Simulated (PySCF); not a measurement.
# C4H7N: runs on many settings, part 2 of 2

PySCF 2.14.0. Atoms count from 0.

## (5) J couplings: LC-wPBE/6-31G*

What the job is given:

```
{"job": {"kind": "j", "xc": "LC-wPBE", "basis": "6-31G*"}, "charge": 0, "multiplicity": 1}
C      1.749864     0.612464     0.445998
C      1.295599    -0.008301    -0.638290
N      0.386937    -1.036177    -0.653605
C     -0.803494    -1.009021    -0.255394
C     -1.583842     0.166499     0.239390
H      2.569430     1.305818     0.391733
H      1.350077     0.401251     1.423535
H      1.740165     0.165785    -1.611329
H     -1.342385    -1.951844    -0.301842
H     -1.013786     1.085975     0.126631
H     -1.825678     0.023165     1.292221
H     -2.521689     0.243701    -0.308556
```

Method: LC-wPBE/6-31G* indirect spin-spin coupling, non-relativistic, gas phase.

Log:

```text
coarse grid: 9752 points
cycle   1  E = -211.2042628702  dE =  8.231e-01  |g| = 3.639e-01  |ddm| = 3.138e+00
cycle   2  E = -211.2212454251  dE = -1.698e-02  |g| = 3.230e-01  |ddm| = 5.399e-01
cycle   3  E = -211.2420905816  dE = -2.085e-02  |g| = 5.040e-02  |ddm| = 2.557e-01
cycle   4  E = -211.2427260065  dE = -6.354e-04  |g| = 2.736e-02  |ddm| = 6.730e-02
cycle   5  E = -211.2429188397  dE = -1.928e-04  |g| = 6.204e-03  |ddm| = 3.426e-02
cycle   6  E = -211.2429334402  dE = -1.460e-05  |g| = 1.799e-03  |ddm| = 1.065e-02
cycle   7  E = -211.2429352308  dE = -1.791e-06  |g| = 7.232e-04  |ddm| = 4.235e-03
final grid: 93432 points
cycle   8  E = -211.1876404438  dE = -3.925e-05  |g| = 4.136e-03  |ddm| = 1.729e-02
cycle   9  E = -211.1876441019  dE = -3.658e-06  |g| = 2.892e-03  |ddm| = 6.375e-03
cycle  10  E = -211.1876454423  dE = -1.340e-06  |g| = 5.890e-04  |ddm| = 2.398e-03
cycle  11  E = -211.1876455136  dE = -7.124e-08  |g| = 2.684e-04  |ddm| = 6.029e-04
cycle  12  E = -211.1876455315  dE = -1.795e-08  |g| = 3.236e-05  |ddm| = 3.181e-04
cycle  13  E = -211.1876455319  dE = -3.892e-10  |g| = 1.159e-05  |ddm| = 5.782e-05
converged SCF energy = -211.1876455319

Indirect spin-spin couplings (Hz)
  i      j    bonds     total        FC       PSO       DSO        SD
  0 C    1 C    1     92.311   100.278    -8.136     0.169         -
  0 C    2 N    2     -0.704    -0.438    -0.220     0.023    -0.070
  0 C    3 C    3     10.027     9.854     0.223    -0.050         -
  0 C    4 C    4     -0.889    -0.952     0.063     0.000         -
  0 C    5 H    1    162.550   161.649     0.237     0.664         -
  0 C    6 H    1    159.784   158.796     0.262     0.726         -
  0 C    7 H    2     -3.226    -1.804    -0.880    -0.542         -
  0 C    8 H    4     -2.498    -2.362     0.266    -0.402         -
  0 C    9 H    5      0.198     0.038    -0.116     0.276         -
  0 C   10 H    5      2.527     2.596    -0.021    -0.048         -
  0 C   11 H    5      1.256     1.360     0.169    -0.273         -
  1 C    2 N    1     -9.853   -11.387     1.747    -0.100    -0.114
  1 C    3 C    2     -8.261    -7.955    -0.219    -0.087         -
  1 C    4 C    3      4.843     4.936    -0.092    -0.002         -
  1 C    5 H    2     -4.396    -2.663    -1.264    -0.470         -
  1 C    6 H    2     -8.015    -6.205    -1.360    -0.450         -
  1 C    7 H    1    167.340   166.498    -0.147     0.989         -
  1 C    8 H    3     12.502    12.849     0.260    -0.607         -
  1 C   10 H    4     -2.763    -2.609     0.065    -0.219         -
  1 C   11 H    4     -1.582    -1.455     0.138    -0.265         -
  2 N    3 C    1    -18.923   -23.630     6.964    -0.078    -2.179
  2 N    4 C    2      2.524     1.912     0.613     0.027    -0.028
  2 N    5 H    3     -1.614    -1.635    -0.137     0.211    -0.052
  2 N    6 H    3     -1.001    -1.119    -0.012     0.013     0.117
  2 N    7 H    2     -3.674    -4.089     0.379     0.081    -0.044
  2 N    8 H    2     -9.038   -10.264     1.202     0.169    -0.145
  2 N    9 H    3     -1.233    -1.640     0.283     0.024     0.100
  2 N   10 H    3     -3.317    -3.407    -0.043     0.161    -0.029
  2 N   11 H    3     -2.786    -2.980    -0.001     0.179     0.016
  3 C    4 C    1     49.269    50.282    -1.214     0.201         -
  3 C    5 H    4     -3.482    -3.333     0.260    -0.409         -
  3 C    6 H    4     -3.431    -3.454    -0.022     0.045         -
  3 C    7 H    3     10.877    11.237     0.178    -0.538         -
  3 C    8 H    1    172.819   172.381    -0.530     0.968         -
  3 C    9 H    2     -6.118    -5.774    -0.216    -0.128         -
  3 C   10 H    2     -9.378    -9.320     0.037    -0.094         -
  3 C   11 H    2     -7.903    -7.715    -0.076    -0.112         -
  4 C    6 H    5      0.399     0.306    -0.046     0.138         -
  4 C    7 H    4     -1.562    -1.424     0.134    -0.273         -
  4 C    8 H    2     10.834    11.092     0.062    -0.320         -
  4 C    9 H    1    139.130   137.543     0.862     0.725         -
  4 C   10 H    1    135.653   133.877     1.097     0.679         -
  4 C   11 H    1    136.456   134.728     1.063     0.664         -
  5 H    6 H    2     -6.194    -4.831     2.073    -3.436         -
  5 H    7 H    3      9.906    10.575     0.019    -0.688         -
  5 H    8 H    5      0.359     1.037     0.946    -1.624         -
  5 H   10 H    6     -1.164    -0.742     0.493    -0.914         -
  5 H   11 H    6     -0.838    -0.344     0.670    -1.164         -
  6 H    7 H    3     14.453    16.227     1.521    -3.296         -
  6 H    8 H    5      0.500     0.926     0.539    -0.965         -
  6 H    9 H    6      0.635     0.270    -0.767     1.131         -
  6 H   10 H    6     -0.492    -0.777    -0.549     0.833         -
  6 H   11 H    6     -0.543    -0.138     0.604    -1.008         -
  7 H    8 H    4     -4.052    -3.268     1.136    -1.920         -
  7 H   10 H    5      2.526     3.164     0.902    -1.540         -
  7 H   11 H    5      2.611     3.060     0.594    -1.043         -
  8 H    9 H    3      8.618     9.878     1.639    -2.898         -
  8 H   10 H    3      1.962     2.445     0.419    -0.902         -
  8 H   11 H    3      3.192     3.538     0.184    -0.530         -
  9 H   10 H    2    -18.342   -17.215     1.398    -2.526         -
  9 H   11 H    2    -16.602   -15.413     1.444    -2.633         -
 10 H   11 H    2    -23.142   -22.080     1.543    -2.606         -
```

Run time: 11 s. Hardware: 1 thread of Intel Xeon Platinum 8488C, shared host; peak memory 0.46 GiB.

The basis is not made for couplings: without tight functions at the nuclei these values are rough.

In short: J(C3,H8) 172.8 Hz, J(C1,H7) 167.3 Hz, J(C0,H5) 162.6 Hz (means over like pairs).

## (6) NMR shieldings: revPBE/MINI

What the job is given:

```
{"job": {"kind": "nmr", "xc": "revPBE", "basis": "MINI", "pop": false, "scf": {"conv": 0.01, "max_cycle": 53}}, "charge": 0, "multiplicity": 1}
C      1.574878     0.551218     0.401398
C      1.166039    -0.007471    -0.574461
N      0.348243    -0.932559    -0.588245
C     -0.723145    -0.908119    -0.229855
C     -1.425458     0.149849     0.215451
H      2.312487     1.175236     0.352560
H      1.215069     0.361126     1.281182
H      1.566148     0.149206    -1.450196
H     -1.208146    -1.756660    -0.271658
H     -0.912407     0.977377     0.113968
H     -1.643110     0.020849     1.162999
H     -2.269520     0.219331    -0.277700
```

Level: GIAO revPBE/MINI NMR shielding, non-relativistic, gas phase.

Log:

```text
final grid: 93432 points
cycle   1  E = -209.0563047008  dE =  2.064e+00  |g| = 2.743e-01  |ddm| = 5.577e+00
cycle   2  E = -209.0356780599  dE =  2.063e-02  |g| = 3.803e-01  |ddm| = 1.107e+00
cycle   3  E = -209.0804688470  dE = -4.479e-02  |g| = 6.801e-02  |ddm| = 6.660e-01
cycle   4  E = -209.0817131595  dE = -1.244e-03  |g| = 2.080e-02  |ddm| = 1.280e-01
converged SCF energy = -209.0817131595

GIAO shielding tensors (ppm)
atom      isotropic    diamagn.    paramagn.     s11        s22        s33       span
  0 C      159.602     248.534     -88.932    133.781    136.948    208.078     74.297
  1 C      126.866     243.633    -116.767     71.513    118.782    190.303    118.790
  2 N       -0.451     313.713    -314.163   -382.106     50.457    330.297    712.402
  3 C      126.502     241.127    -114.626     81.925    113.693    183.887    101.961
  4 C      208.494     241.078     -32.584    184.993    210.783    229.706     44.713
  5 H       29.547      31.774      -2.228     26.307     27.548     34.785      8.477
  6 H       30.308      27.070       3.238     26.553     30.267     34.103      7.550
  7 H       26.330      30.435      -4.104     23.766     24.861     30.365      6.599
  8 H       25.574      30.572      -4.997     21.393     24.009     31.320      9.926
  9 H       32.143      23.267       8.876     25.650     33.906     36.873     11.223
 10 H       32.520      27.775       4.745     26.937     29.671     40.952     14.015
 11 H       32.203      30.575       1.627     26.531     29.309     40.769     14.238
```

It took 3 s on 1 thread of Intel Xeon Platinum 8488C, shared host.

A normal end doesn't make this result sound: all coordinates were scaled by 0.9; the SCF threshold of 0.01 Eh is far too loose; the basis MINI is minimal.

## (7) Run by run: spin-spin couplings

Couplings (Hz), each a mean over the pairs like the one named, with basis size and wall time:

| run | C3–H8 | C1–H7 | C0–H5 | C0–H6 | C0–C1 | C4–H9 | C3–C4 | functions | time |
| --- | --- | --- | --- | --- | --- | --- | --- | --- | --- |
| PBE0/pcSseg-0 | 192.7 | 184.5 | 176.8 | 169.2 | 166.3 | 135.3 | 81.2 | 59 | 7 s |
| PBE0/pcSseg-0 in tetrahydrofuran | 193.3 | 184.4 | 176.2 | 168.5 | 164.2 | 135.8 | 81.1 | 59 | 5 s |
| LC-wPBE/6-31G* | 172.8 | 167.3 | 162.6 | 159.8 | 92.3 | 137.1 | 49.3 | 84 | 11 s |

## (8) Summary of results

This closing draws on all 2 parts.

| quantity | value |
| --- | --- |
| largest coupling of the table (PBE0/pcSseg-0) | ¹J(C,H) C3–H8, 192.7 Hz |
| lowest singlet (KT2/pcSseg-1) | 4.26 eV (291 nm), f = 0.041 |
| brightest single state of those computed | state 4, 6.51 eV, f = 0.273 |
| lowest triplet | 3.35 eV |
| range of J(C3,H8), mean over like pairs | 172.8 to 193.3 Hz |
| property runs in this session | 5, of which 0 failed and 1 gave unsound results |

What this shows: Single values in the summary come from the first sound run of each kind (PBE0/pcSseg-0; KT2/pcSseg-1), which need not be the best level. Of the pairs tabulated at PBE0/pcSseg-0, C3–H8 couples most strongly (192.7 Hz; Fermi contact 191.7 Hz). Couplings across rotatable bonds belong to this one conformer; where others are populated, the observed values are averages. The lowest singlet, at 4.26 eV, is HOMO→LUMO 0.93 and is weak; of the 6 states computed, the strongest absorption comes from state 4 at 6.51 eV. The lowest triplet lies 0.90 eV below the lowest singlet (triplets in Tamm-Dancoff, singlets in full TDDFT). At KT2/pcSseg-1, states above −ε(HOMO) (5.29 eV) lie where TDDFT describes them poorly and they hang on the basis; the brightest is among them. The basis of KT2/pcSseg-1 has no diffuse functions, so Rydberg states are missing and the high states are unreliable. The coupling C3–H8, as a mean over pairs of its kind, runs from 172.8 Hz (LC-wPBE/6-31G*) to 193.3 Hz (PBE0/pcSseg-0 in tetrahydrofuran). Couplings from bases without tight functions are rough.
